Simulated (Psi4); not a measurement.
# U-r2SCAN/aug-cc-pVDZ run of C3H2O− (SMILES [O-][C]1C=C1)

What is the vertical ionisation energy of C3H2O− at U-r2SCAN/aug-cc-pVDZ? 

Program for the calculation: Psi4 1.11.

## (1) The system as given

C3H2O− has 6 atoms, charge -1, and is taken as a doublet. SMILES: `[O-][C]1C=C1`. Geometry: relaxed at GFN2-xTB.

Bond lengths: O1–C2 1.238 Å, C2–C3 1.412 Å, C2–C4 1.410 Å, C3–C4 1.485 Å, C3–H5 1.094 Å, C4–H6 1.093 Å. Angles: O1–C2–C3 148.2°, O1–C2–C4 148.2°, C3–C2–C4 63.5°, C2–C3–C4 58.2°, C2–C4–C3 58.3°, C2–C3–H5 130.6°, C4–C3–H5 131.6°, C2–C4–H6 130.9°, C3–C4–H6 131.9°.

## (2) Energy and gradient at U-r2SCAN/aug-cc-pVDZ

input.inp reads:

```
memory 1.6 GB

molecule {
  -1 2
  O      0.414620    -1.583530     1.109650
  C      0.070660    -0.676800     0.340290
  C      0.291900     0.022300    -0.866390
  C     -0.838520     0.357820     0.037090
  H      1.152460     0.608270    -1.201790
  H     -1.091120     1.271950     0.581150
  symmetry c1
}

set globals {
  reference uks
  puream true
  e_convergence 1e-09
  d_convergence 1e-08
  scf_type pk
  dft_radial_points 99
  dft_spherical_points 590
  maxiter 200
}

energy_value, wavefunction = gradient("r2scan/aug-cc-pVDZ", return_wfn=True)
oeprop(wavefunction, "DIPOLE", "LOWDIN_CHARGES", "WIBERG_LOWDIN_INDICES", title="R2SCAN")
print_variables()
```

Run with:

```sh
$ psi4 input.inp input.out -n 1
```

input.out:

```text
[...]
  Running in c1 symmetry.
[...]
  Nuclear repulsion =   94.329176077235644
[...]
  Multiplicity = 2
[...]
  Nalpha       = 15
  Nbeta        = 14
[...]
    Number of basis functions: 110
[...]
   @UKS iter   1:  -190.08106450965931   -6.36200e-02   8.18274e-03 ADIIS/DIIS
[...]
   @UKS iter  15:  -190.56143900392456   -6.59384e-12   9.30142e-09 DIIS
[...]
   @S^2 Observed:                7.670631131E-01
[...]
    Orbital Energies [Eh]
    ---------------------
    Alpha Occupied:
       1A    -18.739655     2A     -9.915680     3A     -9.846843
       4A     -9.846649     5A     -0.772420     6A     -0.621702
       7A     -0.343588     8A     -0.294434     9A     -0.220025
      10A     -0.167528    11A     -0.159273    12A     -0.095852
      13A     -0.046203    14A     -0.000484    15A      0.072103
    Alpha Virtual:
      16A      0.126103    17A      0.134431    18A      0.169278
      19A      0.175530    20A      0.198418    21A      0.212950
      22A      0.220574    23A      0.227799    24A      0.239734
      25A      0.248378    26A      0.251594    27A      0.260384
[...]
  @UKS Final Energy:  -190.56143900392456
   => Energetics <=
    Nuclear Repulsion Energy =             94.3291760772356440
    One-Electron Energy =                -451.1147886147274448
    Two-Electron Energy =                 191.8709245941332426
    DFT Exchange-Correlation Energy =     -25.6467510605659648
    Empirical Dispersion Energy =           0.0000000000000000
    VV10 Nonlocal Energy =                  0.0000000000000000
    Total Energy =                       -190.5614390039245620
[...]
  -Total Gradient:
     Atom            X                  Y                   Z
    ------   -----------------  -----------------  -----------------
       1       -0.006517722209     0.003604177932    -0.009370912556
       2        0.004823345633     0.017255170965    -0.000305543530
       3       -0.003215158426    -0.004716040276     0.007966339589
       4        0.006494619331    -0.007764431845     0.000640173449
       5       -0.004814357246    -0.002991799996     0.003528956453
       6        0.003006197847    -0.005357812581    -0.002752940214
[...]
 Multipole Moments:
 ------------------------------------------------------------------------------------
     Multipole            Electronic (a.u.)      Nuclear  (a.u.)        Total (a.u.)
 ------------------------------------------------------------------------------------
 L = 1.  Multiply by 2.5417464519 to convert [e a0] to [Debye]
 Dipole X            :          0.2742773            0.0253159            0.2995932
 Dipole Y            :         -2.1085554            2.6945073            0.5859519
 Dipole Z            :          1.1351572           -0.9682148            0.1669424
 Magnitude           :                                                    0.6789444
[...]
```

Run time: 89 s. Hardware: 1 thread of Intel Xeon Platinum 8488C (Sapphire Rapids), shared host; peak memory 0.55 GiB.

## (3) Singlet neutral C3H2O: a single-point energy at r2SCAN/aug-cc-pVDZ

c3h2o.xyz reads:

```xyz
6
C3H2O
O      0.414620    -1.583530     1.109650
C      0.070660    -0.676800     0.340290
C      0.291900     0.022300    -0.866390
C     -0.838520     0.357820     0.037090
H      1.152460     0.608270    -1.201790
H     -1.091120     1.271950     0.581150
```

run.py reads:

```python
import psi4

psi4.set_memory(1600000000)
psi4.set_num_threads(1)
psi4.set_output_file('psi4.out', False)

with open('c3h2o.xyz') as f:
    atoms = ''.join(f.readlines()[2:])
molecule = psi4.geometry('0 1\n' + atoms + 'symmetry c1')

psi4.set_options({
    'puream': True,
    'e_convergence': 1e-09,
    'd_convergence': 1e-08,
    'scf_type': 'pk',
    'dft_radial_points': 99,
    'dft_spherical_points': 590,
})

E = psi4.energy('r2scan/aug-cc-pVDZ', molecule=molecule)
print(f'r2scan/aug-cc-pVDZ energy: {E:.10f} Eh')
```

Run with:

```sh
$ python run.py
```

psi4.out:

```text
[...]
  Running in c1 symmetry.
[...]
  Nuclear repulsion =   94.329176077235644
[...]
  Multiplicity = 1
[...]
  Nalpha       = 14
  Nbeta        = 14
[...]
    Number of basis functions: 110
[...]
   @RKS iter   1:  -190.26009853721752   -2.42654e-01   6.36106e-03 ADIIS/DIIS
[...]
   @RKS iter  13:  -190.52487685310473   -2.07478e-12   2.96348e-09 DIIS
[...]
    Orbital Energies [Eh]
    ---------------------
    Doubly Occupied:
       1A    -18.974131     2A    -10.164196     3A    -10.130147
       4A    -10.129970     5A     -1.003670     6A     -0.882297
       7A     -0.590748     8A     -0.543099     9A     -0.449612
      10A     -0.404165    11A     -0.398171    12A     -0.342521
      13A     -0.278769    14A     -0.231217
[...]
  @RKS Final Energy:  -190.52487685310473
   => Energetics <=
    Nuclear Repulsion Energy =             94.3291760772356440
    One-Electron Energy =                -444.1495222663118057
    Two-Electron Energy =                 184.6420346119680289
    DFT Exchange-Correlation Energy =     -25.3465652759965643
    Empirical Dispersion Energy =           0.0000000000000000
    VV10 Nonlocal Energy =                  0.0000000000000000
    Total Energy =                       -190.5248768531047290
[...]
 Multipole Moments:
 ------------------------------------------------------------------------------------
     Multipole            Electronic (a.u.)      Nuclear  (a.u.)        Total (a.u.)
 ------------------------------------------------------------------------------------
 L = 1.  Multiply by 2.5417464519 to convert [e a0] to [Debye]
 Dipole X            :         -0.1664277            0.0253159           -0.1411118
 Dipole Y            :         -1.3376497            2.6945073            1.3568576
 Dipole Z            :          0.2898998           -0.9682148           -0.6783150
 Magnitude           :                                                    1.5235112
[...]
```

Standard output:

```text
r2scan/aug-cc-pVDZ energy: -190.5248768531 Eh
```

It took 47 s on 1 thread of Intel Xeon Platinum 8488C (Sapphire Rapids), shared host; peak memory 0.54 GiB.

## (4) Outcome

Level: U-r2SCAN/aug-cc-pVDZ.

| quantity | value |
| --- | --- |
| doublet C3H2O−: total energy | -190.56144 Eh |
| doublet C3H2O−: HOMO energy (highest over α and β) | 1.96 eV |
| doublet C3H2O−: LUMO energy (lowest over α and β) | 3.43 eV |
| doublet C3H2O−: ⟨S²⟩ | 0.767 |
| doublet C3H2O−: largest force on an atom | 0.921 eV/Å |
| singlet neutral C3H2O: total energy | -190.52488 Eh |
| singlet neutral C3H2O: dipole moment | 3.87 D |
| singlet neutral C3H2O: HOMO energy | -6.29 eV |
| singlet neutral C3H2O: LUMO energy | -3.98 eV |
| singlet neutral C3H2O: HOMO–LUMO gap | 2.31 eV |
| vertical detachment energy (to the singlet neutral) | 0.995 eV |

In words: Removing an electron at fixed nuclei costs 0.99 eV (96.0 kJ/mol). The largest force (doublet C3H2O−) is 0.92 eV/Å: the shape isn't a stationary point for this species at this level. Only the singlet of the ionised species was computed; a triplet could lie lower. The HOMO (doublet C3H2O−) lies at positive energy, 1.96 eV, as semi-local functionals often give for anions; only total energies tell whether the electron is bound.
